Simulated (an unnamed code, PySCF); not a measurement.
Species: CHS (charge 0, doublet). It need not be the lowest isomer of its formula. SMILES: [C]S
Geometry from a B3LYP-D3(BJ)/def2-TZVP (unnamed code) optimisation:
```xyz
3

S     -0.0500    -0.0191    -0.4147
C     -0.0717    -0.0128     1.2269
H      1.2300     0.3820    -0.7268
```
Charge 0, spin multiplicity 2.


Property: enthalpy of formation at 298 K (from the atomisation energy, B3LYP-D3(BJ)/def2-TZVP harmonic zero-point and thermal terms from PySCF, and the atoms' enthalpies of formation in the G2/97 table; no spin-orbit terms, and no core term in the frozen-core levels), in kJ/mol. Valence correlation only, unless marked. UHF or UKS for open shells. No spin-orbit coupling. Non-relativistic. The coupled-cluster limit lacks core correlation, which all-electron functionals hold. Basis-set limits of correlation are two-point, X^-3; Hartree-Fock from the larger set.

```csv
level,program,enthalpy of formation at 298 K (kJ/mol),minus last row
BLYP/def2-TZVPD,unnamed code,432.9,-17.4
MN15/def2-TZVPD,PySCF,439.2,-11.1
MP2/def2-TZVPPD,unnamed code,479.9,29.6
SCS-MP2/6-31G*,unnamed code,593.2,142.9
SCS-MP2/def2-SVP,unnamed code,545.2,94.9
"CCSD(T)/CBS(cc-pV(T+d)Z,cc-pV(Q+d)Z)",unnamed code,451.2,0.9
"CCSD(T)/CBS(aug-cc-pV(T+d)Z,aug-cc-pV(Q+d)Z)",unnamed code,450.3,0.0
```
